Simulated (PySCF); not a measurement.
PySCF input:

```python
from pyscf import gto, scf, dft

mol = gto.M(
    atom='''
    C     0.78795820    1.54784882    0.21221775
    C     0.28902993    0.60427555   -0.58651723
    C    -0.62032961   -0.41667002   -0.24222137
    C    -0.41497079   -1.63558151    0.34267517
    H     1.51309580    2.29090719   -0.13309180
    H     0.52049195    1.65172282    1.27959290
    H    -1.64428815   -0.23030318   -0.58744657
    H     0.57097782   -1.94120393    0.67658602
    H    -1.21040375   -2.37036004    0.40743355
    ''',
    basis='def2-tzvpd',
    charge=-1,
    spin=0,
    verbose=4,
)

mf = dft.RKS(mol, xc='tpssh').density_fit(auxbasis='def2-universal-jkfit')
mf.grids.level = 3
mf.conv_tol = 1e-9
mf.max_cycle = 100
mf.max_memory = 1500
mf.kernel()
if not mf.converged:
    mf = mf.newton()
    mf.kernel(mf.make_rdm1())
mf.analyze()
```

Question: Predict the final energy.

Answer: -155.41455 Eh (TPSSh/def2-TZVPD).

It need not be the lowest isomer of its formula. Whether it binds its extra electron was not tested at this geometry.
